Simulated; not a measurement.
System: CsCl-type TlCl. Method: r²SCAN (PAW).

Numerical settings: plane-wave cutoff 600 eV, 6×6×6 k mesh, scalar-relativistic PAW data made under PBE.

Computed at the level's own relaxed cell.

```yaml
crystal:
  lattice:
    - [3.83858, 0.00000, 0.00000]
    - [0.00000, 3.83858, 0.00000]
    - [0.00000, 0.00000, 3.83858]
  atoms:
    - { symbol: Tl, position: [0.00000, 0.00000, 0.00000] }
    - { symbol: Cl, position: [0.50000, 0.50000, 0.50000] }
```

Question: Give the elastic tensor (Voigt notation, GPa, ions relaxed, in the Cartesian axes of the cell as printed).

Answer: 
```
   47.3    18.6    18.6     0.0     0.0     0.0
   18.6    47.3    18.6     0.0     0.0     0.0
   18.6    18.6    47.3     0.0     0.0     0.0
    0.0     0.0     0.0     9.5     0.0     0.0
    0.0     0.0     0.0     0.0     9.5     0.0
    0.0     0.0     0.0     0.0     0.0     9.5
```

Spin–orbit coupling is not included; it can shift volumes and moduli of such heavy elements.

Computed values are for the static lattice.
